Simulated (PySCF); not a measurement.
**C3H7F (1-fluoropropane): levels of theory compared**

We compute a comparison of 5 runs (HF/STO-3G, CAM-B3LYP/6-31G*, M06-2X/6-31G*, M06-L/6-31G*, SCS-MP2/6-31G*) of C3H7F (1-fluoropropane). Input form: a Python script.

The results are computed with PySCF 2.14.0.

3 further runs of the same task are left out: 1 that didn't finish, 2 set aside as unsound or not needed.

### 1 Starting point

C3H7F: 11 atoms, total charge 0, spin state singlet. As SMILES, `CCCF`. Geometry: relaxed at PBE0-D4/def2-TZVP. This is one conformer, not always the lowest.

Bond lengths: C1–C2 1.519 Å, C2–C3 1.507 Å, C3–F4 1.387 Å, C1–H5 1.091 Å, C1–H6 1.092 Å, C1–H7 1.094 Å, C2–H8 1.095 Å, C2–H9 1.096 Å, C3–H10 1.096 Å, C3–H11 1.094 Å. Some angles: C1–C2–C3 113.2°, C2–C3–F4 110.4°, C1–C2–H8 110.4°, C1–C2–H9 110.4°, C3–C2–H8 108.6°, C3–C2–H9 107.4°, C2–C1–H5 110.9°, C2–C1–H6 111.2°, C2–C1–H7 111.1°, C2–C3–H10 111.3°.

### 2 The energy at HF/STO-3G (run 1)

input.py

```python
# CCCF
from pyscf import gto, scf

system = gto.M(
    atom='''
C     -0.547321     2.353503    -0.290886
C      0.891365    -0.084830    -0.761767
C      0.015930    -2.237398     0.884637
F     -2.490149    -2.814369     0.377152
H     -2.564604     2.093401    -0.632907
H      0.118372     3.863658    -1.528845
H     -0.314583     2.988942     1.661882
H      0.714921    -0.655376    -2.742427
H      2.913013     0.187555    -0.403967
H      0.138290    -1.745899     2.892245
H      1.124765    -3.949206     0.544903
''',
    charge=0,
    basis='sto-3g',
    spin=0,
    max_memory=1860,
    unit='bohr',
    verbose=3,
)

calc0 = scf.RHF(system)
calc0.conv_tol = 1e-10
calc0.kernel()
if not calc0.converged:
    calc0 = calc0.newton().run(calc0.mo_coeff, calc0.mo_occ)

energy = calc0.e_tot
print('Final energy', energy)
```

Run with:

```
$ OMP_NUM_THREADS=1 python input.py
```

The program printed:

```text
converged SCF energy = -214.331223907313
Final energy -214.33122390731282
```

It took 0.74 s on 1 thread of Arm Neoverse V1, shared host; peak memory 0.1 GiB.

### 3 The energy at CAM-B3LYP/6-31G(d) (spherical functions) (run 2)

input.xyz

```xyz
11

C     -0.289630     1.245420    -0.153930
C      0.471690    -0.044890    -0.403110
C      0.008430    -1.183980     0.468130
F     -1.317730    -1.489300     0.199580
H     -1.357130     1.107780    -0.334920
H      0.062640     2.044560    -0.809030
H     -0.166470     1.581680     0.879430
H      0.378320    -0.346810    -1.451230
H      1.541500     0.099250    -0.213770
H      0.073180    -0.923890     1.530510
H      0.595200    -2.089830     0.288350
```

calc.py

```python
# CCCF
from pyscf import gto, dft

molecule = gto.M(
    atom='input.xyz',
    basis='6-31g*',
    verbose=4,
    charge=0,
    max_memory=1860,
)

myscf = dft.RKS(molecule, xc='cam-b3lyp')
myscf.grids.level = 5
myscf.conv_tol = 1e-10
myscf.kernel()
if not myscf.converged:
    myscf = myscf.newton().run(myscf.mo_coeff, myscf.mo_occ)

e_tot = myscf.e_tot
print('E = %.10f Eh' % e_tot)
```

Run with:

```
$ OMP_NUM_THREADS=1 python calc.py
```

The program printed:

```text
PySCF version 2.14.0

[... 77 lines left out ...]
converged SCF energy = -218.26578610143
E = -218.2657861014 Eh
```

Run time: 22 s. Hardware: 1 thread of Arm Neoverse V1, shared host; peak memory 0.36 GiB.

### 4 A single-point energy at M06-2X/6-31G(d) (spherical functions) (run 3)

input.xyz is that of step 3.

job.py

```python
from pyscf import gto, dft

system = gto.M(
    atom='input.xyz',
    verbose=3,
    max_memory=1860,
    basis='6-31g*',
    spin=0,
)

mf = dft.RKS(system, xc='m06-2x')
mf.conv_tol = 1e-10
mf.grids.level = 5
mf.kernel()
if not mf.converged:
    mf = mf.newton().run(mf.mo_coeff, mf.mo_occ)

energy = mf.e_tot
print('E(%s) = %.9f' % ('M06-2X', energy))
```

Run with:

```
$ OMP_NUM_THREADS=1 python job.py
```

The program printed:

```text
converged SCF energy = -218.262396817827
E(M06-2X) = -218.262396818
```

Wall time 32 s (1 thread of Arm Neoverse V1, shared host); peak memory 0.4 GiB.

Run 4 isn't shown in full; the table further down has it.

### 5 The energy at SCS-MP2/6-31G(d) (spherical functions) (run 5)

start.xyz

```xyz
11

C     -0.289630     1.245420    -0.153930
C      0.471690    -0.044890    -0.403110
C      0.008430    -1.183980     0.468130
F     -1.317730    -1.489300     0.199580
H     -1.357130     1.107780    -0.334920
H      0.062640     2.044560    -0.809030
H     -0.166470     1.581680     0.879430
H      0.378320    -0.346810    -1.451230
H      1.541500     0.099250    -0.213770
H      0.073180    -0.923890     1.530510
H      0.595200    -2.089830     0.288350
```

input.py

```python
from pyscf import gto, mp

molecule = gto.M(
    atom='start.xyz',
    charge=0,
    verbose=3,
    max_memory=1860,
    basis='6-31g*',
)

mf = molecule.RHF()
mf.conv_tol = 1e-10
mf.kernel()
if not mf.converged:
    mf = mf.newton().run(mf.mo_coeff, mf.mo_occ)

pt = mp.MP2(mf, frozen=4).run()
e_tot = mf.e_tot + 1.2 * pt.e_corr_os + pt.e_corr_ss / 3
print('E(%s) = %.9f' % ('SCS-MP2', e_tot))
```

Run with:

```
$ OMP_NUM_THREADS=1 python input.py
```

The program printed:

```text
converged SCF energy = -217.110208322421
E(RMP2) = -217.668309846186  E_corr = -0.558101523765118
E(SCS-RMP2) = -217.661206343693  E_corr = -0.550998021272181
E(SCS-MP2) = -217.661206344
```

Run time: 1.6 s. Hardware: 1 thread of Arm Neoverse V1, shared host; peak memory 0.16 GiB.

### 6 All runs side by side

| run | level | integration grid | frozen core orbitals | energy (Eh) | dipole moment (D) of the reference | HOMO energy (eV) | LUMO energy (eV) | wall time |
| --- | --- | --- | --- | --- | --- | --- | --- | --- |
| 1 | HF/STO-3G | – | – | -214.331224 | 1.21 | -10.75 | 15.23 | 0.74 s |
| 2 | CAM-B3LYP/6-31G* (spherical functions) | 5 | – | -218.265786 | 1.68 | -10.37 | 3.96 | 22 s |
| 3 | M06-2X/6-31G* (spherical functions) | 5 | – | -218.262397 | 1.71 | -10.53 | 3.79 | 32 s |
| 4 | M06-L/6-31G* (spherical functions) | 5 | – | -218.329051 | 1.63 | -7.63 | 2.52 | 32 s |
| 5 | SCS-MP2/6-31G* (spherical functions) | – | 4 | -217.661206 | 1.96 | -13.06 | 6.38 | 1.6 s |

### 7 Summary of results

```
                                          quantity          value
                               run 5: total energy  -217.66121 Eh
       run 5: dipole moment (Hartree–Fock density)         1.96 D
        run 5: HOMO energy (Hartree–Fock orbitals)      -13.06 eV
        run 5: LUMO energy (Hartree–Fock orbitals)        6.38 eV
      run 5: HOMO–LUMO gap (Hartree–Fock orbitals)       19.43 eV
run 5: correlation energy (4 core orbitals frozen)     -551.0 mEh
```

In words: Over runs 1, 2, 3, 4 the dipole moment (its size) runs from 1.21 D (HF/STO-3G) to 1.71 D (M06-2X/6-31G*). The two ends differ in method and basis. Over runs 1, 2, 3, 4 the HOMO–LUMO gap runs from 10.14 eV (M06-L/6-31G*) to 25.98 eV (HF/STO-3G). Totals of different functionals can't be ranked against each other. In run 1 the basis is minimal, so the values are rough. All runs together took 88 s, the longest 32 s.
